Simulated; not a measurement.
Ligand exchange: AlH(CH3)(OH) + MgH(OH) → AlH(OH)2 + MgH(CH3)

Species: AlH(CH3)(OH), singlet; MgH(OH), singlet; AlH(OH)2, singlet; MgH(CH3), singlet. The partners trade CH3 for OH: Al–CH3 and Mg–OH bonds give way to Al–OH and Mg–CH3.

Shapes, held fixed at every level: PBE0-D4/def2-TZVP. Flexible molecules stand in one conformer, not always the lowest. Programs: an electronic-structure code. The zero-point and thermal change to 298 K, harmonic and unscaled (PBE0-D4/def2-TZVP), is -1.7 kJ/mol.

```tsv
level	kind	ΔH(298 K) (kJ/mol)	less CCSD(T)/def2-TZVPP	core time (sum over the molecules)
HF/def2-SVP	Hartree–Fock	+15.3	+20.8	–
SPW92/def2-TZVPP	LDA	-3.7	+1.8	6.3 s
r2SCAN-D4/def2-TZVPP	meta-GGA	+0.2	+5.7	24 s
BHLYP-D4/def2-TZVPP	global hybrid	-1.4	+4.1	13 s
r2SCAN0-D4/def2-TZVPP	global hybrid	-0.1	+5.4	24 s
MP2/def2-TZVPP	perturbation theory	-3.5	+2.0	–
CCSD(T)/def2-TZVPP	coupled cluster or CI	-5.5	0.0	1.7 min
```

The highest level, CCSD(T)/def2-TZVPP, gives ΔH(298 K) = -5.5 kJ/mol; the levels span -5.5 to +15.3. They disagree on the sign: 2 of 7 are positive. The column of differences is taken from that level and isn't an error. No measured value is set beside it here. Correlated rows may include outer-core shells of Mg, which these sets cover unevenly. Core time is wall time times threads, on shared x86 and Arm servers, and rough.

Time and hardware: 28 timed runs behind this (inputs of 4 to 8 atoms) needed 0.25 to 98 s of wall time each (median 1 s), on 2 to 4 threads of Arm Neoverse V1 or Intel Xeon 6975P-C (where recorded). Some hosts were shared, so the times are rough. The program was a development build.
